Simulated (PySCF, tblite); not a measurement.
# C₃H₄F₂: bond homolysis, EPR parameters, part 2 of 4

tblite 0.8.0 and PySCF 2.14.0. Atoms count from 0. Earlier steps stand in the parts before.

## 14. Optimising the geometry at PBE0-D3(BJ)/def2-SVP

This step treats C₂H₃ radical, labelled `[CH]=C` (the label fixes atoms and charge, not where charge and spin sit).

Job settings and geometry (Å):

```
{"job": {"xc": "PBE0", "basis": "def2-SVP", "d3": "d3bj", "grid": 1, "kind": "geom"}, "charge": 0, "multiplicity": 2}
C      1.401293    -0.286732     0.123013
C      0.414056     0.402974    -0.332884
H      1.256753    -1.142977     0.768064
H      2.452975    -0.076575    -0.094009
H      0.238535     1.249026    -0.954955
```

Standard output:

```text
step   0  E = -77.74338178  max force = 0.020587
step   1  E = -77.74487480  max force = 0.001948
step   2  E = -77.74488120  max force = 0.000101
optimisation converged
```

Wall time 1.8 s (1 thread of Arm Neoverse V1, shared host).

The steps of the relaxation:

| step | energy from step 0 (eV) | largest force component (eV/Å) |
| --- | --- | --- |
| 0 | 0.0000 | 1.0586 |
| 1 | -0.0406 | 0.1002 |
| 2 | -0.0408 | 0.0052 |

Distances of close pairs at the start and the end, largest changes first:

```
 bond  before (Å)  after (Å)  change (Å)
C1–H4       1.065      1.090      +0.026
C0–C1       1.288      1.311      +0.023
C0–H2       1.082      1.097      +0.016
C0–H3       1.094      1.102      +0.008
```

The final coordinates are the input of the step that follows.

```csv
at the end point,value
point group (found at 0.08 Å tolerance),Cs
"rotational constants (GHz, main isotopes)","231.8, 32.355, 28.391"
dipole moment (D),0.67
⟨S²⟩,0.767
```

## 15. Harmonic vibrations (C₂H₃ radical): PBE0-D3(BJ)/def2-SVP

Job settings and geometry (Å):

```
{"job": {"xc": "PBE0", "basis": "def2-SVP", "d3": "d3bj", "grid": 2, "kind": "hessian"}, "charge": 0, "multiplicity": 2}
C      1.407653    -0.300944     0.133985
C      0.400620     0.397846    -0.331419
H      1.260442    -1.168646     0.789607
H      2.452109    -0.049255    -0.111884
H      0.242540     1.266837    -0.970878
```

Standard output:

```text
coarse grid: 4032 points
cycle   1  E = -77.7144235903  dE =  1.786e-02  |g| = 1.572e-01  |ddm| = 1.549e+00
cycle   2  E = -77.7196032913  dE = -5.180e-03  |g| = 1.476e-01  |ddm| = 2.868e-01
cycle   3  E = -77.7310402922  dE = -1.144e-02  |g| = 3.582e-02  |ddm| = 1.482e-01
cycle   4  E = -77.7316695258  dE = -6.292e-04  |g| = 2.125e-02  |ddm| = 5.262e-02
cycle   5  E = -77.7320381734  dE = -3.686e-04  |g| = 4.010e-03  |ddm| = 2.361e-02
cycle   6  E = -77.7321044340  dE = -6.626e-05  |g| = 2.371e-03  |ddm| = 1.299e-02
cycle   7  E = -77.7321404802  dE = -3.605e-05  |g| = 8.203e-04  |ddm| = 1.419e-02
cycle   8  E = -77.7321446203  dE = -4.140e-06  |g| = 1.772e-04  |ddm| = 5.873e-03
final grid: 38536 points
cycle   9  E = -77.7448829773  dE = -6.467e-06  |g| = 2.380e-03  |ddm| = 6.629e-03
cycle  10  E = -77.7448833066  dE = -3.294e-07  |g| = 2.342e-03  |ddm| = 4.447e-03
cycle  11  E = -77.7448862932  dE = -2.987e-06  |g| = 3.596e-04  |ddm| = 2.187e-03
cycle  12  E = -77.7448863662  dE = -7.302e-08  |g| = 6.405e-05  |ddm| = 3.670e-04
cycle  13  E = -77.7448863699  dE = -3.696e-09  |g| = 1.562e-05  |ddm| = 8.624e-05
cycle  14  E = -77.7448863705  dE = -5.254e-10  |g| = 5.728e-06  |ddm| = 4.616e-05
cycle  15  E = -77.7448863706  dE = -1.300e-10  |g| = 3.008e-06  |ddm| = 2.021e-05
cycle  16  E = -77.7448863706  dE = -4.860e-11  |g| = 1.430e-06  |ddm| = 1.395e-05
converged SCF energy = -77.7448863706

mode    cm-1
  1     702.5
  2     839.3
  3     916.0
  4    1031.6
  5    1360.4
  6    1681.2
  7    3084.1
  8    3189.5
  9    3275.1
ZPE 96.178  H(298)-E 106.813  G(298)-E 37.073 kJ/mol  S 233.91 J/(mol K)
```

Wall time 12 s (1 thread of Arm Neoverse V1, shared host); peak memory 0.61 GiB.

Zero-point energy 96.18 kJ/mol (xTB gave 92.38).

## 16. Geometry optimisation with GFN2-xTB

This step treats CHF₂ radical, labelled `F[CH]F` (the label fixes atoms and charge, not where charge and spin sit).

Job settings and geometry (Å):

```
{"job": {"kind": "relax", "xc": "GFN2-xTB", "basis": "xTB"}, "charge": 0, "multiplicity": 2}
C     -1.070700    -0.010100     0.055200
F     -1.810400    -0.263600    -1.082300
F     -1.681500     1.024400     0.682800
H     -1.137700    -0.871200     0.703600
```

Standard output:

```text
step      E/eV     max force
  0    -326.96403    2.755
  1    -327.07241    1.199
  2    -327.10802    0.682
  3    -327.14031    0.444
  4    -327.15024    0.131
  5    -327.15070    0.040
  6    -327.15079    0.033
  7    -327.15087    0.027
  8    -327.15089    0.015
  9    -327.15090    0.003
```

Step by step:

```csv
step,energy from step 0 (eV),largest force (eV/Å)
0,0.0000,2.7554
1,-0.1084,1.1992
2,-0.1440,0.6824
3,-0.1763,0.4437
4,-0.1862,0.1307
5,-0.1867,0.0405
6,-0.1868,0.0334
7,-0.1868,0.0274
8,-0.1869,0.0152
9,-0.1869,0.0033
```

Close pairs (by a distance rule), those that changed most:

```
 bond  before (Å)  after (Å)  change (Å)
C0–F1       1.380      1.326      -0.054
C0–F2       1.355      1.326      -0.030
C0–H3       1.080      1.081      +0.001
```

The final coordinates are the input of the step that follows.

## 17. Infrared spectrum with GFN2-xTB

Job settings and geometry (Å):

```
{"job": {"kind": "ir", "xc": "GFN2-xTB", "basis": "xTB"}, "charge": 0, "multiplicity": 2}
C     -1.189347    -0.034204     0.076639
F     -1.776104    -0.242969    -1.093840
F     -1.655198     1.058579     0.665405
H     -1.079642    -0.901907     0.711128
```

Standard output:

```text
mode    cm-1     km/mol
  1     466.6      9.18
  2     748.6     28.27
  3    1141.3     57.14
  4    1154.0     67.25
  5    1227.3    219.62
  6    3051.8     15.87
ZPE 46.592  H(298)-E 57.560  G(298)-E -19.281 kJ/mol  S 257.73 J/(mol K)
```

Which atoms move in the most intense modes:

```csv
cm⁻¹,km/mol,atoms
467,9.2,"F2 39 %, F1 39 %, C0 21 %"
749,28.3,"H3 67 %, C0 27 %"
1141,57.1,H3 74 %
1154,67.2,"C0 51 %, F2 23 %, F1 23 %"
1227,219.6,"C0 62 %, H3 20 %"
3052,15.9,H3 93 %
```

## 18. Optimising the geometry at PBE0-D3(BJ)/def2-SVP

This step treats CHF₂ radical, labelled `F[CH]F` (the label fixes atoms and charge, not where charge and spin sit).

Job settings and geometry (Å):

```
{"job": {"xc": "PBE0", "basis": "def2-SVP", "d3": "d3bj", "grid": 1, "kind": "geom"}, "charge": 0, "multiplicity": 2}
C     -1.189347    -0.034204     0.076639
F     -1.776104    -0.242969    -1.093840
F     -1.655198     1.058579     0.665405
H     -1.079642    -0.901907     0.711128
```

Standard output:

```text
step   0  E = -237.89801086  max force = 0.020254
step   1  E = -237.89159660  max force = 0.041350
step   2  E = -237.89630887  max force = 0.031614
step   3  E = -237.89785522  max force = 0.010681
step   4  E = -237.89864943  max force = 0.001863
step   5  E = -237.89865669  max force = 0.000611
step   6  E = -237.89865715  max force = 0.000216
optimisation converged
```

Wall time 5.1 s (1 thread of Arm Neoverse V1, shared host).

Along the way: (the energy doesn't fall at every step)

```
step  energy from step 0 (eV)  largest force component (eV/Å)
   0                   0.0000                          1.0415
   1                   0.1745                          2.1263
   2                   0.0463                          1.6257
   3                   0.0042                          0.5492
   4                  -0.0174                          0.0958
   5                  -0.0176                          0.0314
   6                  -0.0176                          0.0111
```

Close pairs (by a distance rule), those that changed most:

```
 bond  before (Å)  after (Å)  change (Å)
C0–H3       1.081      1.101      +0.020
C0–F1       1.326      1.317      -0.009
C0–F2       1.326      1.317      -0.009
```

The next job starts from the end point, and lists it.

| at the end point | value |
| --- | --- |
| point group (found at 0.08 Å tolerance) | Cs |
| rotational constants (GHz, main isotopes) | 68.657, 11.077, 9.682 |
| dipole moment (D) | 1.29 |
| ⟨S²⟩ | 0.752 |

## 19. Harmonic vibrations (CHF₂ radical): PBE0-D3(BJ)/def2-SVP

Job settings and geometry (Å):

```
{"job": {"xc": "PBE0", "basis": "def2-SVP", "d3": "d3bj", "grid": 2, "kind": "hessian"}, "charge": 0, "multiplicity": 2}
C     -1.531627     0.195848     0.064974
F     -0.557060     0.206811     0.950372
F     -1.136869    -0.290692    -1.093612
H     -2.474560    -0.232248     0.437738
```

Standard output:

```text
coarse grid: 3880 points
cycle   1  E = -237.8052219254  dE =  3.395e-01  |g| = 4.258e-01  |ddm| = 1.493e+00
cycle   2  E = -237.7453939217  dE =  5.983e-02  |g| = 6.085e-01  |ddm| = 6.171e-01
cycle   3  E = -237.8685343753  dE = -1.231e-01  |g| = 2.878e-02  |ddm| = 3.682e-01
cycle   4  E = -237.8688641512  dE = -3.298e-04  |g| = 6.943e-03  |ddm| = 2.245e-02
cycle   5  E = -237.8688996278  dE = -3.548e-05  |g| = 2.505e-03  |ddm| = 1.301e-02
cycle   6  E = -237.8689040543  dE = -4.426e-06  |g| = 7.439e-04  |ddm| = 3.271e-03
final grid: 39792 points
cycle   7  E = -237.8986286654  dE = -1.103e-05  |g| = 1.830e-03  |ddm| = 4.712e-03
cycle   8  E = -237.8986278748  dE =  7.906e-07  |g| = 2.485e-03  |ddm| = 2.849e-03
cycle   9  E = -237.8986299943  dE = -2.120e-06  |g| = 1.517e-04  |ddm| = 1.488e-03
cycle  10  E = -237.8986300064  dE = -1.203e-08  |g| = 6.085e-05  |ddm| = 1.776e-04
cycle  11  E = -237.8986300095  dE = -3.098e-09  |g| = 1.521e-05  |ddm| = 1.099e-04
cycle  12  E = -237.8986300097  dE = -2.858e-10  |g| = 5.162e-06  |ddm| = 3.772e-05
cycle  13  E = -237.8986300098  dE = -1.069e-11  |g| = 3.812e-06  |ddm| = 7.403e-06
converged SCF energy = -237.8986300098

mode    cm-1
  1     562.4
  2     998.3
  3    1229.7
  4    1243.1
  5    1384.7
  6    3146.5
ZPE 51.228  H(298)-E 61.816  G(298)-E -14.436 kJ/mol  S 255.75 J/(mol K)
```

Wall time 13 s (1 thread of Arm Neoverse V1, shared host); peak memory 0.65 GiB.

Zero-point energy 51.23 kJ/mol (xTB gave 46.59).

## 20. Single point (C2H3 radical): M06-2X/def2-TZVP

Geometry: PBE0-D3(BJ)/def2-SVP.

Job settings and geometry (Å):

```
{"job": {"kind": "sp", "xc": "M06-2X", "basis": "def2-TZVP", "grid": 3}, "charge": 0, "multiplicity": 2}
C      1.407653    -0.300944     0.133985
C      0.400620     0.397846    -0.331419
H      1.260442    -1.168646     0.789607
H      2.452109    -0.049255    -0.111884
H      0.242540     1.266837    -0.970878
```

Standard output:

```text
coarse grid: 17776 points
cycle   1  E = -77.8703267937  dE =  7.297e-02  |g| = 1.443e-01  |ddm| = 1.093e+00
cycle   2  E = -77.8818645486  dE = -1.154e-02  |g| = 9.132e-02  |ddm| = 1.755e-01
cycle   3  E = -77.8863071523  dE = -4.443e-03  |g| = 3.332e-02  |ddm| = 7.800e-02
cycle   4  E = -77.8871983513  dE = -8.912e-04  |g| = 1.824e-02  |ddm| = 4.216e-02
cycle   5  E = -77.8875064601  dE = -3.081e-04  |g| = 6.389e-03  |ddm| = 1.724e-02
cycle   6  E = -77.8876012380  dE = -9.478e-05  |g| = 2.224e-03  |ddm| = 1.455e-02
cycle   7  E = -77.8876202747  dE = -1.904e-05  |g| = 9.625e-04  |ddm| = 6.411e-03
cycle   8  E = -77.8876245828  dE = -4.308e-06  |g| = 3.651e-04  |ddm| = 3.256e-03
final grid: 57664 points
cycle   9  E = -77.8879352240  dE = -3.446e-06  |g| = 4.442e-04  |ddm| = 6.083e-03
cycle  10  E = -77.8879354342  dE = -2.102e-07  |g| = 2.351e-04  |ddm| = 7.889e-04
cycle  11  E = -77.8879354836  dE = -4.938e-08  |g| = 1.791e-04  |ddm| = 2.941e-04
cycle  12  E = -77.8879355201  dE = -3.652e-08  |g| = 6.416e-05  |ddm| = 2.201e-04
cycle  13  E = -77.8879355315  dE = -1.142e-08  |g| = 2.964e-05  |ddm| = 1.458e-04
cycle  14  E = -77.8879355346  dE = -3.141e-09  |g| = 1.193e-05  |ddm| = 8.740e-05
converged SCF energy = -77.8879355346
```

Run time: 4.5 s. Hardware: 1 thread of Arm Neoverse V1, shared host.

## 21. Single point (CHF2 radical): M06-2X/def2-TZVP

Geometry: PBE0-D3(BJ)/def2-SVP.

Job settings and geometry (Å):

```
{"job": {"kind": "sp", "xc": "M06-2X", "basis": "def2-TZVP", "grid": 3}, "charge": 0, "multiplicity": 2}
C     -1.531627     0.195848     0.064974
F     -0.557060     0.206811     0.950372
F     -1.136869    -0.290692    -1.093612
H     -2.474560    -0.232248     0.437738
```

Standard output:

```text
coarse grid: 18256 points
cycle   1  E = -238.2653614033  dE =  3.839e-01  |g| = 4.279e-01  |ddm| = 1.219e+00
cycle   2  E = -238.2584697251  dE =  6.892e-03  |g| = 5.011e-01  |ddm| = 4.729e-01
cycle   3  E = -238.3336045492  dE = -7.513e-02  |g| = 3.935e-02  |ddm| = 1.976e-01
cycle   4  E = -238.3343387673  dE = -7.342e-04  |g| = 1.377e-02  |ddm| = 3.088e-02
cycle   5  E = -238.3345397560  dE = -2.010e-04  |g| = 4.443e-03  |ddm| = 2.712e-02
cycle   6  E = -238.3345694628  dE = -2.971e-05  |g| = 1.422e-03  |ddm| = 8.783e-03
cycle   7  E = -238.3345724528  dE = -2.990e-06  |g| = 3.098e-04  |ddm| = 2.972e-03
final grid: 52456 points
cycle   8  E = -238.3348755520  dE = -4.469e-06  |g| = 1.371e-03  |ddm| = 3.538e-03
cycle   9  E = -238.3348756369  dE = -8.485e-08  |g| = 1.355e-03  |ddm| = 1.120e-03
cycle  10  E = -238.3348761093  dE = -4.724e-07  |g| = 1.527e-04  |ddm| = 5.298e-04
cycle  11  E = -238.3348761229  dE = -1.358e-08  |g| = 6.037e-05  |ddm| = 1.364e-04
cycle  12  E = -238.3348761259  dE = -3.033e-09  |g| = 1.919e-05  |ddm| = 6.511e-05
converged SCF energy = -238.3348761259
```

It took 5 s on 1 thread of Arm Neoverse V1, shared host.

## 22. Optimising the geometry with GFN2-xTB

This step treats C₃H₃F₂ radical, labelled `[CH]=CC(F)F` (the label fixes atoms and charge, not where charge and spin sit).

Job settings and geometry (Å):

```
{"job": {"kind": "relax", "xc": "GFN2-xTB", "basis": "xTB"}, "charge": 0, "multiplicity": 2}
C      1.391300    -0.303700     0.133900
C      0.299300     0.377200    -0.321900
C     -1.069500    -0.011600     0.063700
F     -1.802200    -0.257700    -1.079900
F     -1.702100     1.028200     0.690900
H      2.379700    -0.005700    -0.145300
H      0.401700     1.246700    -0.966500
H     -1.123800    -0.876800     0.729300
```

Standard output:

```text
step      E/eV     max force
  0    -469.92668    4.157
  1    -470.02856    3.900
  2    -470.12409    0.875
  3    -470.13781    0.546
  4    -470.16240    0.416
  5    -470.17032    0.412
  6    -470.18097    0.315
  7    -470.18520    0.200
  8    -470.18819    0.138
  9    -470.19025    0.144
 10    -470.19222    0.121
 11    -470.19380    0.116
 12    -470.19503    0.117
 13    -470.19597    0.104
 14    -470.19661    0.068
 15    -470.19697    0.050
 16    -470.19726    0.060
 17    -470.19762    0.066
 18    -470.19803    0.064
 19    -470.19838    0.048
 20    -470.19857    0.034
 21    -470.19866    0.025
 22    -470.19872    0.020
 23    -470.19877    0.014
 24    -470.19879    0.010
```

Step by step:

```csv
step,energy from step 0 (eV),largest force (eV/Å)
0,0.0000,4.1566
1,-0.1019,3.8997
2,-0.1974,0.8752
3,-0.2111,0.5465
4,-0.2357,0.4159
5,-0.2436,0.4122
6,-0.2543,0.3151
7,-0.2585,0.1996
8,-0.2615,0.1381
9,-0.2636,0.1438
10,-0.2655,0.1208
11,-0.2671,0.1156
12,-0.2683,0.1167
13,-0.2693,0.1035
14,-0.2699,0.0681
15,-0.2703,0.0496
16,-0.2706,0.0604
17,-0.2709,0.0665
18,-0.2714,0.0639
19,-0.2717,0.0479
20,-0.2719,0.0343
21,-0.2720,0.0245
22,-0.2720,0.0205
23,-0.2721,0.0144
24,-0.2721,0.0102
```

Distances of close pairs at the start and the end, largest changes first:

```
 bond  before (Å)  after (Å)  change (Å)
C0–C1       1.365      1.289      -0.076
C1–C2       1.474      1.509      +0.034
C2–F3       1.380      1.357      -0.023
C2–F4       1.369      1.357      -0.012
C1–H6       1.087      1.096      +0.008
C0–H5       1.069      1.062      -0.007
C2–H7       1.093      1.099      +0.006
```

The next job starts from the end point, and lists it.

## 23. Infrared spectrum with GFN2-xTB

Job settings and geometry (Å):

```
{"job": {"kind": "ir", "xc": "GFN2-xTB", "basis": "xTB"}, "charge": 0, "multiplicity": 2}
C      1.389503    -0.199322     0.056555
C      0.323084     0.409596    -0.335476
C     -1.073605    -0.003919     0.057419
F     -1.816090    -0.275634    -1.045322
F     -1.709415     1.014157     0.690271
H      2.446104    -0.150451    -0.042026
H      0.314089     1.287375    -0.991149
H     -1.099233    -0.885083     0.714002
```

Standard output:

```text
mode    cm-1     km/mol
  1      63.9      5.30
  2     321.8      6.48
  3     324.8      5.39
  4     414.7     25.20
  5     558.5     23.20
  6     641.9     31.58
  7     721.4     16.38
  8     743.5      1.21
  9    1003.8     15.59
 10    1010.8    247.14
 11    1078.2    123.67
 12    1148.2     26.93
 13    1250.5     14.26
 14    1262.2     47.49
 15    1739.5     11.20
 16    2841.7      0.62
 17    2908.3     28.30
 18    3226.2      2.53
ZPE 127.163  H(298)-E 143.791  G(298)-E 50.769 kJ/mol  S 312.00 J/(mol K)
```

Which atoms move in the most intense modes:

```csv
cm⁻¹,km/mol,atoms
415,25.2,"F3 31 %, F4 31 %, C0 14 %, C1 13 %"
558,23.2,"F3 27 %, F4 27 %, C2 19 %"
642,31.6,"H5 62 %, C0 21 %"
1011,247.1,"C2 62 %, F3 16 %, F4 15 %"
1078,123.7,"C2 50 %, H7 14 %, C1 11 %, F3 10 %"
1148,26.9,H6 73 %
1262,47.5,"H7 69 %, C2 21 %"
2908,28.3,H7 93 %
```

## 24. Optimising the geometry at PBE0-D3(BJ)/def2-SVP

This step treats C₃H₃F₂ radical, labelled `[CH]=CC(F)F` (the label fixes atoms and charge, not where charge and spin sit).

The job, as its differences from that of step 23:

```diff
@@ -1,2 +1,2 @@
-{"job": {"kind": "ir", "xc": "GFN2-xTB", "basis": "xTB"}, "charge": 0, "multiplicity": 2}
+{"job": {"xc": "PBE0", "basis": "def2-SVP", "d3": "d3bj", "grid": 1, "kind": "geom"}, "charge": 0, "multiplicity": 2}
 C      1.389503    -0.199322     0.056555
```

Standard output:

```text
step   0  E = -315.13040651  max force = 0.035179
step   1  E = -315.13157338  max force = 0.003712
step   2  E = -315.13179026  max force = 0.002237
step   3  E = -315.13186453  max force = 0.000689
step   4  E = -315.13190422  max force = 0.001326
step   5  E = -315.13195697  max force = 0.001983
step   6  E = -315.13200281  max force = 0.001672
step   7  E = -315.13201408  max force = 0.000554
step   8  E = -315.13201555  max force = 0.000069
optimisation converged
```

Run time: 28 s. Hardware: 1 thread of Arm Neoverse V1, shared host.

The steps of the relaxation:

```csv
step,energy from step 0 (eV),largest force component (eV/Å)
0,0.0000,1.8090
1,-0.0318,0.1909
2,-0.0377,0.1150
3,-0.0397,0.0354
4,-0.0408,0.0682
5,-0.0422,0.1020
6,-0.0434,0.0860
7,-0.0437,0.0285
8,-0.0438,0.0035
```

Distances of close pairs at the start and the end, largest changes first:

```
 bond  before (Å)  after (Å)  change (Å)
C0–H5       1.062      1.089      +0.027
C0–C1       1.289      1.312      +0.023
C1–C2       1.509      1.497      -0.011
C1–H6       1.096      1.103      +0.007
C2–F4       1.357      1.353      -0.004
C2–F3       1.357      1.353      -0.004
C2–H7       1.099      1.103      +0.004
```

The next job starts from the end point, and lists it.

```
                         at the end point                value
  point group (found at 0.08 Å tolerance)                   Cs
rotational constants (GHz, main isotopes)  9.534, 3.914, 3.042
                        dipole moment (D)                 2.06
                                     ⟨S²⟩                0.766
```

## 25. Harmonic vibrations (C₃H₃F₂ radical, [CH]=CC(F)F): PBE0-D3(BJ)/def2-SVP

Job settings and geometry (Å):

```
{"job": {"xc": "PBE0", "basis": "def2-SVP", "d3": "d3bj", "grid": 2, "kind": "hessian"}, "charge": 0, "multiplicity": 2}
C      1.355536    -0.161812     0.271838
C      0.313687     0.417324    -0.276280
C     -1.098715    -0.031761    -0.062804
F     -1.667372    -0.333300    -1.252476
F     -1.820140     0.975204     0.480578
H      2.438526    -0.047142     0.288206
H      0.420822     1.291512    -0.940200
H     -1.167661    -0.913038     0.596380
```

Standard output:

```text
coarse grid: 7296 points
cycle   1  E = -315.0016296883  dE =  5.730e-01  |g| = 4.815e-01  |ddm| = 2.081e+00
cycle   2  E = -314.9432214679  dE =  5.841e-02  |g| = 6.616e-01  |ddm| = 8.092e-01
cycle   3  E = -315.0867645967  dE = -1.435e-01  |g| = 3.982e-02  |ddm| = 4.691e-01
cycle   4  E = -315.0874772282  dE = -7.126e-04  |g| = 2.182e-02  |ddm| = 5.830e-02
cycle   5  E = -315.0877723358  dE = -2.951e-04  |g| = 9.704e-03  |ddm| = 2.919e-02
cycle   6  E = -315.0878560504  dE = -8.371e-05  |g| = 4.891e-03  |ddm| = 1.341e-02
cycle   7  E = -315.0879010520  dE = -4.500e-05  |g| = 2.400e-03  |ddm| = 1.054e-02
cycle   8  E = -315.0879277027  dE = -2.665e-05  |g| = 1.129e-03  |ddm| = 1.121e-02
cycle   9  E = -315.0879331256  dE = -5.423e-06  |g| = 4.256e-04  |ddm| = 5.730e-03
final grid: 72952 points
cycle  10  E = -315.1319902719  dE = -1.815e-05  |g| = 4.122e-03  |ddm| = 1.025e-02
cycle  11  E = -315.1319854962  dE =  4.776e-06  |g| = 5.683e-03  |ddm| = 7.535e-03
cycle  12  E = -315.1319974440  dE = -1.195e-05  |g| = 4.676e-04  |ddm| = 4.189e-03
cycle  13  E = -315.1319975626  dE = -1.186e-07  |g| = 1.926e-04  |ddm| = 5.994e-04
cycle  14  E = -315.1319975938  dE = -3.115e-08  |g| = 1.049e-04  |ddm| = 2.786e-04
cycle  15  E = -315.1319976106  dE = -1.684e-08  |g| = 4.569e-05  |ddm| = 1.905e-04
cycle  16  E = -315.1319976213  dE = -1.071e-08  |g| = 2.029e-05  |ddm| = 2.366e-04
cycle  17  E = -315.1319976231  dE = -1.741e-09  |g| = 9.709e-06  |ddm| = 1.012e-04
cycle  18  E = -315.1319976233  dE = -2.313e-10  |g| = 2.713e-06  |ddm| = 3.835e-05
cycle  19  E = -315.1319976233  dE = -1.666e-11  |g| = 6.411e-07  |ddm| = 1.149e-05
converged SCF energy = -315.1319976233

mode    cm-1
  1     102.1
  2     328.6
  3     346.9
  4     456.5
  5     622.5
  6     710.5
  7     770.2
  8     870.0
  9    1116.4
 10    1145.1
 11    1156.0
 12    1221.7
 13    1383.7
 14    1399.0
 15    1729.4
 16    3101.2
 17    3112.6
 18    3293.7
ZPE 136.770  H(298)-E 152.568  G(298)-E 60.881 kJ/mol  S 307.52 J/(mol K)
```

Run time: 2.1 min. Hardware: 1 thread of Arm Neoverse V1, shared host; peak memory 1.4 GiB.

Zero-point energy 136.77 kJ/mol (xTB gave 127.16).

[end of part 2 of 4]
